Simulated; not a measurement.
Job for the program: R-B3LYP/def2-TZVPPD on HCl (SMILES Cl) with ghost functions. Files ending in .json are basis or fitting sets from the Basis Set Exchange.

Input:
```yaml
crystal:
  periodic: [false, false, false]
  atoms:
    - {symbol: Cl, position_ang: [0.55359150, 0.18615865, -0.62661449]}
    - {symbol: H, position_ang: [0.47257478, 0.34888677, 0.66053861]}
basis:
  gaussian:
    orbitals: def2-TZVPPD.json
    ghost_atoms:
      - {symbol: S, position_ang: [0.28024048, 0.42925342, 3.03908442]}
      - {symbol: H, position_ang: [-0.85092777, -0.29504506, 3.01625194]}
      - {symbol: H, position_ang: [1.05025813, -0.66216705, 3.18243003]}
hamiltonian:
  xc: {name: B3LYP}
scf: {lower_state_search: off}
```

The head of its log:

```
WARN dft: RAYON_NUM_THREADS=2 ignored (pool sized by the plan → 2); use --threads N
Functional definition: B3LYP
these checks for a lower state are left out or cut short: stability, starts, cluster_reference, orbital_swaps, neighbouring_geometries, increment
integrals: 0.06 GiB planned
812 factors; their error is unknown
mean field: 0.50 GiB planned
mean field evaluation 1: about -12539.7402 eV, gradient 1.0e1 eV
mean field evaluation 2: about -12539.7695 eV, gradient 1.1e1 eV
```

Question: What total energy does the run end on?

Answer: -460.8376 hartree.
